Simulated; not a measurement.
Input:

```yaml
crystal:
  periodic: [false, false, false]
  atoms:
    - { symbol: B, position_ang: [-0.067903, -0.239274, 0.152145] }
    - { symbol: O, position_ang: [-0.059147, -0.430608, 1.504704] }
    - { symbol: H, position_ang: [-0.932426, -0.590912, 1.865262] }
    - { symbol: H, position_ang: [0.961037, -0.070831, -0.423422] }
    - { symbol: Cl, position_ang: [-1.581072, -0.290895, -0.75223] }
    - { symbol: H, position_ang: [-0.164071, 2.117517, 0.590136] }
    - { symbol: H, position_ang: [0.015681, 1.766303, 1.184004] }
basis:
  gaussian: { orbitals: def2-SVP }
hamiltonian:
  xc: { name: BHLYP }
  dispersion: d4
relax:
  f_tol: 0.03
  max_steps: 50
output:
  orbitals: {}
```

Launched with:

```bash
$ dft run input.yaml --threads 1 --pin off --max-ram 2048MiB --backend cpu --events-out ev --progress --plain --runs-dir out
```

Hardware: 1 thread of Intel(R) Xeon(R) 6975P-C (Granite Rapids), with other jobs on the host.

Problem. Roughly how long does this run take, and how much memory?

Solution. 32 s, with a peak of 0.15 GiB, for 31 ionic steps.
